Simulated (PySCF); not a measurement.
fluoroethene (C2H3F), SMILES C=CF. Atoms are numbered in the order given.

```xyz
6

C      0.1987    -1.1771     0.0000
C     -0.4335    -0.0213     0.0000
F      0.2233     1.1553     0.0000
H      1.2783    -1.2323     0.0000
H     -0.3725    -2.0935     0.0000
H     -1.5067     0.1184     0.0000
```

Geometry optimised at B3LYP-D3(BJ)/def2-TZVP.

All values below come from PBE/def2-TZVPD (PySCF).

Mulliken values depend strongly on the basis, most of all with diffuse functions as here. Atomic charges (e):

```tsv
atom	meta-Löwdin	IAO	Mulliken
C1	___	-0.39	-0.53
C2	___	0.14	0.09
F3	___	-0.26	-0.21
H4	0.14	0.17	0.22
H5	0.14	0.17	0.19
H6	0.12	0.16	0.23
```

Q: Complete the blanks. (Estimate from the structure and the level; the computed values follow.)

A: 
- C1, meta-Löwdin: -0.32
- C2, meta-Löwdin: 0.16
- F3, meta-Löwdin: -0.24
